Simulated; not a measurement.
Reactions of C2H3ClF2 (`CC(F)(F)Cl`).

Program: an electronic-structure code. Geometries: PBE0-D4/def2-TZVP. ΔE: electronic, gas phase. CCSD(T)/CBS is the MP2 limit (def2-TZVPP, def2-QZVPP) plus CCSD(T) − MP2 in def2-TZVPP, frozen cores. This one scheme is used for every species, atoms too. Functionals use def2-TZVPP. B3LYP here is the variant with VWN-RPA as its local correlation; programs differ in this. No spin–orbit coupling; open shells (•) take unrestricted orbitals. Spin–orbit coupling would lower the free atoms: a little for C, Cl, F. One conformer a species, not always the lowest.

```
                                             reaction  B3LYP-D4 (kJ/mol)  B97M-V (kJ/mol)  CCSD(T)/CBS(def2) (kJ/mol)
                  `CC(F)(F)Cl` + H₂ → `FC(F)Cl` + CH₄                -43              -41                         -37
           `CC(F)(F)Cl` + CH₃OH → `COC(C)(F)Cl` + H–F                 -3                1                         -14
`CC(F)(F)Cl` + `N=C(O)Cl` → `C/N=C(/O)Cl` + `FC(F)Cl`                 47               57                          54
              `CC(F)(F)Cl` → 2 C• + Cl• + 2 F• + 3 H•               2990             3018                        3006
```

Largest T1 diagnostic: 0.013, for `N=C(O)Cl`.

Wall-clock times of runs on species here (2 to 12 atoms): PBE0-D4/def2-TZVPP single point (9 runs), 0.05 to 17 s each; PBE0-D4/def2-TZVP vibrational analysis (9 runs), 0.15 s to 8.4 min each. They ran on 2 to 4 threads of various Arm Neoverse and Intel Xeon processors (where recorded). Some hosts were shared, so the times are rough. The program was a development build.
